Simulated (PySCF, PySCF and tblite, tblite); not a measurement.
# C3H7N: telling isomers apart by computed NMR, part 2 of 4

PySCF and tblite. Atoms count from 0. The steps go on from the part before.

### 11 Averages, isomer B: properties at PBE0/pcSseg-1

Job settings and geometry (Å):

```
{"job": {"study": "conf", "smiles": "C[C@@H]1CN1", "search": {"seed": 5939, "n_embed": 60, "ff_keep": 14, "window": 2.5, "nmax": 6, "temps": [250, 298.15, 350], "t_ref": 298.15, "order": 0.0005}, "level": {"nmr": {"xc": "PBE0", "basis": "pcSseg-1"}, "sp": {"xc": "r2SCAN", "basis": "def2-TZVP"}}, "kind": "conf"}, "charge": 0, "multiplicity": 1}
C      1.395828    -0.032210    -0.134925
C      0.009816     0.244906     0.388334
C     -1.139039    -0.585526    -0.035248
N     -0.952253     0.746983    -0.565845
H      1.337472    -0.352698    -1.170948
H      1.873320    -0.811877     0.455646
H      2.005317     0.867510    -0.083540
H     -0.013006     0.642498     1.401957
H     -1.942477    -0.777968     0.667263
H     -0.973992    -1.378530    -0.751826
H     -1.595562     1.439583    -0.196831
```

What it wrote:

```text
conformer  sym    E(xTB)   E(DFT)   G(298.15 K)  weight  dipole/D
    1     C1      0.000    0.287    0.345   0.3583    1.648
    2     C1      0.342    0.000    0.000   0.6417    1.488

mean shielding (ppm) by class
class atoms           250 K   298.15 K      350 K
  0 C  0            164.119    164.116    164.113
  1 C  1            161.407    161.381     161.36
  2 C  2            162.006    161.984    161.967
  3 N  3            237.039    236.909    236.808
  4 H  4,5,6         30.521      30.52     30.519
  5 H  7             29.872     29.878     29.882
  6 H  8             30.077     30.085     30.091
  7 H  9             30.646      30.64     30.635
  8 H  10            32.006     32.019      32.03
```

The search (ETKDG and KDG, MMFF94s, GFN2-xTB) embedded 60 structures, kept 2 distinct ones after the force field and 2 after xTB; 2 were carried on (window 2.5 kcal/mol at the search's own energies). Energies: r2SCAN/def2-TZVP with D3(BJ).

The conformers at 298 K:

```
no.  group  mirror pair  ΔE xTB  ΔE DFT    ΔG  weight (%)  μ (D)      A, B, C (GHz)
  1     C1           no    0.00    0.29  0.34        35.8   1.65  17.15, 6.58, 5.86
  2     C1           no    0.34    0.00  0.00        64.2   1.49  17.36, 6.59, 5.84
```

Energies in kcal/mol. ΔG holds xTB vibrations and rotation, symmetry numbers and mirror pairs.

Weights (%) by temperature:

| no. | 250 K | 298 K | 350 K |
| --- | --- | --- | --- |
| 2 | 66.5 | 64.2 | 62.3 |
| 1 | 33.5 | 35.8 | 37.7 |

Other ways of weighting, at the same temperature:

```csv
scheme,2,1,mean μ (D)
DFT free energy,64,36,1.54
"DFT energy, symmetry counted",62,38,1.55
DFT energy alone,62,38,1.55
"xTB energy, symmetry counted",36,64,1.59
xTB free energy,38,62,1.59
lowest conformer only,100,0,1.49
equal weights,50,50,1.57
```

Shifts against references run at the same level (¹³C TMS 186.9, ¹⁵N NH3 267.7, ¹H TMS 31.72 ppm of shielding), by class of atoms, at 298 K:

```csv
atoms,environment,no. 2,no. 1,average
C1,aziridine ring carbon,25.1,26.3,25.5
C2,aziridine ring carbon,24.6,25.5,24.9
C0,methyl carbon,22.8,22.9,22.8
H7,hydrogen on an aziridine ring carbon,1.93,1.68,1.84
H8,hydrogen on an aziridine ring carbon,1.75,1.43,1.63
"H4, H5, H6",hydrogen on a methyl carbon,1.18,1.23,1.20
H9,hydrogen on an aziridine ring carbon,0.98,1.24,1.08
H10,hydrogen on an amine nitrogen,-0.09,-0.68,-0.30
N3,amine nitrogen,28.8,34.4,30.8
```

Effective distances for nuclear Overhauser effects, ⟨r⁻⁶⟩^(−1/6) as a mean over all pairs of two classes, so longer than the nearest pair where a class holds remote atoms (Å): H8···H9 1.82; H7···H8 2.51; H7···H10 2.51; H8···H10 2.52; H4···H7 2.65; H9···H10 2.65; H4···H9 2.91; H7···H9 3.11.

### 12 GFN2-xTB relaxation, isomer C, conformer 1

Job settings and geometry (Å):

```
{"job": {"xc": "GFN2-xTB", "basis": "xTB", "kind": "relax"}, "charge": 0, "multiplicity": 1}
N     -1.302100    -0.862100     0.441100
C     -0.156400    -0.492100    -0.373700
C      0.302200     0.931900    -0.421300
C      1.117100    -0.069800     0.309100
H     -2.175600    -0.683900    -0.062600
H     -1.373400    -0.298500     1.287900
H     -0.037000    -1.080300    -1.277100
H     -0.234100     1.682600     0.160900
H      0.680400     1.302600    -1.367900
H      1.132500    -0.030400     1.404300
H      2.051800    -0.397400    -0.126600
```

What it wrote:

```text
step      E/eV     max force
  0    -350.16705    0.973
  1    -350.19313    0.461
  2    -350.20284    0.443
  3    -350.21276    0.193
  4    -350.21532    0.159
  5    -350.21747    0.176
  6    -350.21863    0.114
  7    -350.21932    0.061
  8    -350.21976    0.045
  9    -350.22004    0.050
 10    -350.22022    0.042
 11    -350.22039    0.044
 12    -350.22059    0.040
 13    -350.22059    0.040
 14    -350.22069    0.028
 15    -350.22080    0.025
 16    -350.22085    0.022
 17    -350.22097    0.027
 18    -350.22106    0.026
 19    -350.22114    0.024
 20    -350.22121    0.025
 21    -350.22127    0.024
 22    -350.22133    0.019
 23    -350.22136    0.015
 24    -350.22139    0.016
 25    -350.22141    0.014
 26    -350.22142    0.008
 27    -350.22143    0.006
 28    -350.22143    0.005
 29    -350.22143    0.004
 30    -350.22143    0.004
 31    -350.22144    0.005
 32    -350.22144    0.005
 33    -350.22144    0.005
 34    -350.22144    0.005
 35    -350.22145    0.006
 36    -350.22145    0.006
 37    -350.22146    0.008
 38    -350.22146    0.007
 39    -350.22147    0.006
 40    -350.22147    0.005
 41    -350.22148    0.005
 42    -350.22148    0.005
 43    -350.22148    0.003
```

Relaxing gained 0.054 eV and moved the atoms by 0.04 Å on average (rms).

**GFN2-xTB relaxation, isomer C, conformer 2**

Job settings and geometry (Å):

```
{"job": {"xc": "GFN2-xTB", "basis": "xTB", "kind": "relax"}, "charge": 0, "multiplicity": 1}
N      1.525200    -0.210100    -0.360700
C      0.273200    -0.098600     0.391400
C     -0.742900     0.895700    -0.025000
C     -1.001100    -0.560500    -0.240100
H      1.935600    -1.130500    -0.235600
H      2.201100     0.463100    -0.025200
H      0.380500    -0.265400     1.467900
H     -0.545800     1.507800    -0.901800
H     -1.312500     1.405500     0.743800
H     -0.971000    -0.950500    -1.241200
H     -1.736700    -1.053900     0.400300
```

What it wrote:

```text
step      E/eV     max force
  0    -350.14782    1.177
  1    -350.16552    0.423
  2    -350.16904    0.157
  3    -350.17120    0.110
  4    -350.17405    0.172
  5    -350.17602    0.144
  6    -350.17772    0.109
  7    -350.17895    0.095
  8    -350.17989    0.069
  9    -350.18063    0.084
 10    -350.18131    0.073
 11    -350.18184    0.067
 12    -350.18218    0.050
 13    -350.18241    0.034
 14    -350.18241    0.034
 15    -350.18250    0.029
 16    -350.18265    0.026
 17    -350.18268    0.022
 18    -350.18278    0.019
 19    -350.18281    0.016
 20    -350.18284    0.016
 21    -350.18287    0.015
 22    -350.18290    0.013
 23    -350.18291    0.009
 24    -350.18291    0.007
 25    -350.18292    0.006
 26    -350.18293    0.007
 27    -350.18293    0.006
 28    -350.18294    0.004
```

Gain 0.035 eV; displacement 0.04 Å root mean square.

### 13 Shieldings, isomer C, conformer 1: PBE0/pcSseg-1

Job settings and geometry (Å):

```
{"job": {"xc": "PBE0", "basis": "pcSseg-1", "kind": "nmr", "pop": false}, "charge": 0, "multiplicity": 1}
N     -1.296794    -0.870983     0.429690
C     -0.166349    -0.474955    -0.355949
C      0.310170     0.953547    -0.438563
C      1.105999    -0.075448     0.316998
H     -2.161671    -0.701365    -0.074177
H     -1.328342    -0.346931     1.297694
H     -0.091180    -1.073051    -1.257068
H     -0.217081     1.701296     0.136501
H      0.699210     1.321307    -1.375435
H      1.109953    -0.017595     1.395192
H      2.041509    -0.413151    -0.100847
```

What it wrote:

```text
coarse grid: 8664 points
cycle   1  E = -172.9543577862  dE =  4.967e-01  |g| = 3.827e-01  |ddm| = 2.784e+00
cycle   2  E = -172.9492652997  dE =  5.092e-03  |g| = 4.282e-01  |ddm| = 6.797e-01
cycle   3  E = -172.9913331057  dE = -4.207e-02  |g| = 3.131e-02  |ddm| = 3.543e-01
cycle   4  E = -172.9914852779  dE = -1.522e-04  |g| = 1.425e-02  |ddm| = 3.660e-02
cycle   5  E = -172.9915259914  dE = -4.071e-05  |g| = 4.994e-03  |ddm| = 1.521e-02
cycle   6  E = -172.9915316030  dE = -5.612e-06  |g| = 4.965e-04  |ddm| = 4.479e-03
final grid: 82224 points
cycle   7  E = -173.0127540877  dE = -2.689e-05  |g| = 7.384e-03  |ddm| = 2.505e-02
cycle   8  E = -173.0127493020  dE =  4.786e-06  |g| = 8.770e-03  |ddm| = 1.352e-02
cycle   9  E = -173.0127675582  dE = -1.826e-05  |g| = 3.214e-04  |ddm| = 7.191e-03
cycle  10  E = -173.0127675733  dE = -1.512e-08  |g| = 1.968e-04  |ddm| = 4.291e-04
cycle  11  E = -173.0127675823  dE = -8.961e-09  |g| = 2.953e-05  |ddm| = 1.827e-04
cycle  12  E = -173.0127675824  dE = -1.728e-10  |g| = 8.591e-06  |ddm| = 3.122e-05
converged SCF energy = -173.0127675824

GIAO shielding tensors (ppm)
atom      isotropic    diamagn.    paramagn.     s11        s22        s33       span
  0 N      220.429     314.268     -93.839    175.225    232.426    253.635     78.410
  1 C      157.029     246.281     -89.251    117.477    143.029    210.582     93.105
  2 C      175.680     252.150     -76.469    139.119    172.558    215.364     76.244
  3 C      179.507     250.766     -71.260    150.552    174.420    213.548     62.996
  4 H       30.684      30.850      -0.166     23.519     28.018     40.516     16.997
  5 H       32.067      32.065       0.002     24.931     30.694     40.577     15.646
  6 H       29.517      30.347      -0.830     22.869     27.933     37.748     14.880
  7 H       31.963      31.588       0.375     26.541     29.525     39.822     13.281
  8 H       31.333      30.988       0.345     25.596     27.292     41.111     15.515
  9 H       31.528      31.097       0.431     26.284     28.935     39.364     13.080
 10 H       31.113      30.341       0.773     25.399     26.881     41.060     15.661
```

It took 4.7 s on 1 thread of AMD EPYC 7B13, shared host.

This run: HOMO -6.34 eV, LUMO 1.62 eV; dipole 1.21 D.

### 14 Single-point energy, isomer C, conformer 1: r2SCAN/def2-TZVP

The job, as its differences from that of step 13:

```diff
@@ -1,2 +1,2 @@
-{"job": {"xc": "PBE0", "basis": "pcSseg-1", "kind": "nmr", "pop": false}, "charge": 0, "multiplicity": 1}
+{"job": {"xc": "r2SCAN", "basis": "def2-TZVP", "kind": "sp"}, "charge": 0, "multiplicity": 1}
 N     -1.296794    -0.870983     0.429690
```

What it wrote:

```text
coarse grid: 37968 points
cycle   1  E = -173.1388980730  dE =  3.536e-01  |g| = 4.832e-01  |ddm| = 2.263e+00
cycle   2  E = -173.0849415696  dE =  5.396e-02  |g| = 6.881e-01  |ddm| = 1.024e+00
cycle   3  E = -173.1982868353  dE = -1.133e-01  |g| = 4.952e-02  |ddm| = 6.505e-01
cycle   4  E = -173.1986520156  dE = -3.652e-04  |g| = 2.927e-02  |ddm| = 6.909e-02
cycle   5  E = -173.1988438112  dE = -1.918e-04  |g| = 6.844e-03  |ddm| = 2.688e-02
cycle   6  E = -173.1988545110  dE = -1.070e-05  |g| = 1.384e-03  |ddm| = 7.335e-03
cycle   7  E = -173.1988549310  dE = -4.199e-07  |g| = 4.294e-04  |ddm| = 1.856e-03
final grid: 82224 points
cycle   8  E = -173.2003536588  dE = -1.124e-06  |g| = 9.756e-04  |ddm| = 6.228e-03
cycle   9  E = -173.2003533727  dE =  2.861e-07  |g| = 1.439e-03  |ddm| = 2.004e-03
cycle  10  E = -173.2003538677  dE = -4.950e-07  |g| = 9.462e-05  |ddm| = 1.196e-03
cycle  11  E = -173.2003538691  dE = -1.386e-09  |g| = 5.799e-05  |ddm| = 1.251e-04
cycle  12  E = -173.2003538699  dE = -8.074e-10  |g| = 6.585e-06  |ddm| = 4.323e-05
converged SCF energy = -173.2003538699
```

Run time: 14 s. Hardware: 1 thread of AMD EPYC 7B13, shared host.

This run: HOMO -5.25 eV, LUMO 1.32 eV; dipole 1.16 D.

### 15 Shieldings, isomer C, conformer 2: PBE0/pcSseg-1

Job settings and geometry (Å):

```
{"job": {"xc": "PBE0", "basis": "pcSseg-1", "kind": "nmr", "pop": false}, "charge": 0, "multiplicity": 1}
N      1.481988    -0.203857    -0.358548
C      0.280319    -0.107149     0.421070
C     -0.740372     0.896652    -0.022338
C     -0.990665    -0.567048    -0.226298
H      1.896694    -1.125675    -0.271356
H      2.166506     0.480684    -0.054887
H      0.371285    -0.272575     1.497880
H     -0.500545     1.485635    -0.892936
H     -1.309560     1.421506     0.729592
H     -0.916670    -0.948047    -1.232053
H     -1.733554    -1.057457     0.383911
```

What it wrote:

```text
coarse grid: 8664 points
cycle   1  E = -172.9575036524  dE =  4.960e-01  |g| = 3.888e-01  |ddm| = 2.782e+00
cycle   2  E = -172.9469949390  dE =  1.051e-02  |g| = 4.596e-01  |ddm| = 7.546e-01
cycle   3  E = -172.9955761978  dE = -4.858e-02  |g| = 2.536e-02  |ddm| = 4.072e-01
cycle   4  E = -172.9956622129  dE = -8.602e-05  |g| = 1.382e-02  |ddm| = 3.037e-02
cycle   5  E = -172.9957015427  dE = -3.933e-05  |g| = 4.018e-03  |ddm| = 1.435e-02
cycle   6  E = -172.9957051161  dE = -3.573e-06  |g| = 1.956e-04  |ddm| = 3.159e-03
final grid: 82224 points
cycle   7  E = -173.0169655947  dE = -2.369e-05  |g| = 7.480e-03  |ddm| = 1.930e-02
cycle   8  E = -173.0169598237  dE =  5.771e-06  |g| = 9.111e-03  |ddm| = 1.384e-02
cycle   9  E = -173.0169793855  dE = -1.956e-05  |g| = 3.215e-04  |ddm| = 7.472e-03
cycle  10  E = -173.0169794013  dE = -1.585e-08  |g| = 1.878e-04  |ddm| = 4.319e-04
cycle  11  E = -173.0169794091  dE = -7.717e-09  |g| = 2.882e-05  |ddm| = 1.673e-04
cycle  12  E = -173.0169794092  dE = -1.767e-10  |g| = 4.186e-06  |ddm| = 3.269e-05
converged SCF energy = -173.0169794092

GIAO shielding tensors (ppm)
atom      isotropic    diamagn.    paramagn.     s11        s22        s33       span
  0 N      221.235     312.966     -91.731    190.248    219.717    253.740     63.493
  1 C      159.483     247.208     -87.725    130.704    135.061    212.684     81.981
  2 C      177.172     250.390     -73.218    145.064    174.469    211.983     66.920
  3 C      177.084     250.396     -73.312    144.879    174.434    211.938     67.060
  4 H       30.532      30.553      -0.021     22.966     27.868     40.761     17.795
  5 H       30.530      30.560      -0.030     22.962     27.878     40.750     17.788
  6 H       29.231      30.860      -1.629     21.505     28.164     38.024     16.519
  7 H       31.343      30.476       0.868     25.949     28.390     39.691     13.742
  8 H       31.333      30.545       0.787     25.726     26.998     41.274     15.548
  9 H       31.343      30.473       0.870     25.946     28.390     39.691     13.745
 10 H       31.333      30.547       0.786     25.726     27.001     41.273     15.547
```

It took 4.4 s on 1 thread of AMD EPYC 7B13, shared host.

Key values: HOMO -6.81 eV, LUMO 1.63 eV; dipole 1.34 D.

### 16 Single-point energy, isomer C, conformer 2: r2SCAN/def2-TZVP

The job, as its differences from that of step 15:

```diff
@@ -1,2 +1,2 @@
-{"job": {"xc": "PBE0", "basis": "pcSseg-1", "kind": "nmr", "pop": false}, "charge": 0, "multiplicity": 1}
+{"job": {"xc": "r2SCAN", "basis": "def2-TZVP", "kind": "sp"}, "charge": 0, "multiplicity": 1}
 N      1.481988    -0.203857    -0.358548
```

What it wrote:

```text
coarse grid: 37968 points
cycle   1  E = -173.1410176930  dE =  3.537e-01  |g| = 4.906e-01  |ddm| = 2.301e+00
cycle   2  E = -173.0724866547  dE =  6.853e-02  |g| = 7.359e-01  |ddm| = 1.796e+00
cycle   3  E = -173.2020602937  dE = -1.296e-01  |g| = 4.234e-02  |ddm| = 1.312e+00
cycle   4  E = -173.2022813516  dE = -2.211e-04  |g| = 2.861e-02  |ddm| = 6.545e-02
cycle   5  E = -173.2024634043  dE = -1.821e-04  |g| = 5.488e-03  |ddm| = 3.629e-02
cycle   6  E = -173.2024703082  dE = -6.904e-06  |g| = 8.901e-04  |ddm| = 5.202e-03
final grid: 82224 points
cycle   7  E = -173.2039892297  dE = -1.096e-06  |g| = 1.530e-03  |ddm| = 7.325e-03
cycle   8  E = -173.2039886887  dE =  5.410e-07  |g| = 2.191e-03  |ddm| = 3.560e-03
cycle   9  E = -173.2039897128  dE = -1.024e-06  |g| = 2.557e-04  |ddm| = 2.523e-03
cycle  10  E = -173.2039897289  dE = -1.607e-08  |g| = 2.839e-05  |ddm| = 4.594e-04
cycle  11  E = -173.2039897290  dE = -1.214e-10  |g| = 1.823e-05  |ddm| = 3.939e-05
converged SCF energy = -173.2039897290
```

It took 13 s on 1 thread of AMD EPYC 7B13, shared host.

In short: HOMO -5.70 eV, LUMO 1.30 eV; dipole 1.25 D.

### 17 Averages, isomer C: properties at PBE0/pcSseg-1

Job settings and geometry (Å):

```
{"job": {"study": "conf", "smiles": "NC1CC1", "search": {"seed": 5939, "n_embed": 60, "ff_keep": 14, "window": 2.5, "nmax": 6, "temps": [250, 298.15, 350], "t_ref": 298.15, "order": 0.0005}, "level": {"nmr": {"xc": "PBE0", "basis": "pcSseg-1"}, "sp": {"xc": "r2SCAN", "basis": "def2-TZVP"}}, "kind": "conf"}, "charge": 0, "multiplicity": 1}
N      1.481988    -0.203857    -0.358548
C      0.280319    -0.107149     0.421070
C     -0.740372     0.896652    -0.022338
C     -0.990665    -0.567048    -0.226298
H      1.896694    -1.125675    -0.271356
H      2.166506     0.480684    -0.054887
H      0.371285    -0.272575     1.497880
H     -0.500545     1.485635    -0.892936
H     -1.309560     1.421506     0.729592
H     -0.916670    -0.948047    -1.232053
H     -1.733554    -1.057457     0.383911
```

What it wrote:

```text
conformer  sym    E(xTB)   E(DFT)   G(298.15 K)  weight  dipole/D
    1     C1      0.000    2.274    2.058   0.0301    1.165
    2     Cs      0.889    0.000    0.000   0.9699    1.246

mean shielding (ppm) by class
class atoms           250 K   298.15 K      350 K
  0 N  0            221.224    221.211    221.192
  1 C  1            159.448    159.409    159.352
  2 C  2,3          177.134    177.142    177.153
  3 H  4,5           30.543     30.556     30.576
  4 H  6             29.235      29.24     29.246
  5 H  7,9           31.349     31.355     31.364
  6 H  8,10          31.331      31.33     31.327
```

The search (ETKDG and KDG, MMFF94s, GFN2-xTB) embedded 60 structures, kept 2 distinct ones after the force field and 2 after xTB; 2 were carried on (window 2.5 kcal/mol at the search's own energies). Energies: r2SCAN/def2-TZVP with D3(BJ).

Conformer by conformer (298 K):

```csv
no.,group,mirror pair,ΔE xTB,ΔE DFT,ΔG,weight (%),μ (D),H4–N0–C1–C2 (°),"A, B, C (GHz)"
1,C1,yes,0.00,2.27,2.06,3.0,1.17,82,"16.48, 6.63, 5.81"
2,Cs,no,0.89,0.00,0.00,97.0,1.25,-154,"16.54, 6.75, 5.83"
```

Energies in kcal/mol. ΔG holds xTB vibrations and rotation, symmetry numbers and mirror pairs.

Weights (%) by temperature:

```
no.  250 K  298 K  350 K
  2   98.6   97.0   94.7
  1    1.4    3.0    5.3
```

Other ways of weighting, at the same temperature:

```csv
scheme,2,1,mean μ (D)
DFT free energy,97,3,1.24
"DFT energy, symmetry counted",96,4,1.24
DFT energy alone,98,2,1.24
"xTB energy, symmetry counted",10,90,1.17
xTB free energy,13,87,1.18
lowest conformer only,100,0,1.25
equal weights,50,50,1.21
```

Shifts against references run at the same level (¹³C TMS 186.9, ¹⁵N NH3 267.7, ¹H TMS 31.72 ppm of shielding), by class of atoms, at 298 K:

```
  atoms                               environment  no. 2  no. 1  average
     C1                three-membered-ring carbon   27.4   29.9     27.5
 C2, C3                three-membered-ring carbon    9.8    9.3      9.8
     H6  hydrogen on a three-membered-ring carbon   2.49   2.20     2.48
 H4, H5             hydrogen on an amine nitrogen   1.19   0.34     1.16
H8, H10  hydrogen on a three-membered-ring carbon   0.38   0.49     0.39
 H7, H9  hydrogen on a three-membered-ring carbon   0.37  -0.03     0.36
     N0                            amine nitrogen   46.5   47.3     46.5
```

Effective distances for nuclear Overhauser effects, ⟨r⁻⁶⟩^(−1/6) as a mean over all pairs of two classes, so longer than the nearest pair where a class holds remote atoms (Å): H7···H8 2.02; H4···H6 2.49; H6···H8 2.51; H6···H7 3.09; H4···H7 3.17; H4···H8 3.89.

### 18 GFN2-xTB relaxation, isomer D, conformer 1

Job settings and geometry (Å):

```
{"job": {"xc": "GFN2-xTB", "basis": "xTB", "kind": "relax"}, "charge": 0, "multiplicity": 1}
C      1.423700    -0.013900     0.126200
C     -0.033800     0.405300     0.051700
C     -1.049400    -0.665300    -0.204700
N     -0.353000     1.648100     0.226800
H      1.705800    -0.461100    -0.818900
H      2.049500     0.852000     0.325400
H      1.546000    -0.744000     0.921200
H     -2.059600    -0.233500    -0.227200
H     -0.841700    -1.135100    -1.171000
H     -1.012400    -1.420700     0.582700
H     -1.369700     1.770800     0.161700
```

What it wrote:

```text
step      E/eV     max force
  0    -350.58551    2.291
  1    -350.61271    2.223
  2    -350.64330    0.257
  3    -350.64679    0.230
  4    -350.65352    0.189
  5    -350.65601    0.172
  6    -350.66323    0.181
  7    -350.66642    0.146
  8    -350.66799    0.104
  9    -350.66865    0.089
 10    -350.66929    0.064
 11    -350.66978    0.059
 12    -350.67013    0.041
 13    -350.67034    0.036
 14    -350.67034    0.036
 15    -350.67041    0.025
 16    -350.67052    0.020
 17    -350.67054    0.024
 18    -350.67058    0.026
 19    -350.67067    0.017
 20    -350.67069    0.018
 21    -350.67075    0.021
 22    -350.67078    0.018
 23    -350.67081    0.011
 24    -350.67082    0.008
 25    -350.67083    0.009
 26    -350.67083    0.005
 27    -350.67083    0.004
 28    -350.67084    0.004
```

Gain 0.085 eV; displacement 0.05 Å root mean square.

(Part 2 of 4 ends here.)
